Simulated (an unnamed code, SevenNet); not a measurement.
Elastic constant C12 (GPa) of solids drawn from the class of oxides, at two levels: the machine-learned potential SevenNet-0 (trained on PBE and PBE+U data), and PBE in the unnamed code (plane waves, PAW).

| solid | SevenNet-0 | PBE | shift (%) |
|---|---|---|---|
| α-quartz (SiO2) | -0.86 | -1.01 | – |
| rock-salt SrO | 49.6 | 46.9 | -5.4 |
| rutile PbO2 | 91.6 | 93.1 | +1.6 |
| rock-salt BaO | 48.0 | 46.0 | -4.2 |
| corundum (α-Al2O3) | 159 | 149 | -6.3 |
| rock-salt CaO | 58.6 | 57.4 | -2.0 |

For α-quartz, C12 is close to zero and the two levels agree within the numerical noise of the strain runs, so no relative shift is given. The other shifts run from -6.3 % to +1.6 %, with a median of -4.2 %.

Leaving out α-quartz, PBE is the larger only for rutile PbO2.

Spin–orbit coupling is left out, also for the solids with elements from indium on (rutile PbO2, rock-salt BaO); its size isn't shown.

Each level is taken at its own relaxed cell. The unnamed code's density-functional and Hartree–Fock values are scalar-relativistic unless marked +SOC, with PAW data made under PBE.

The unnamed code is a first-principles code.
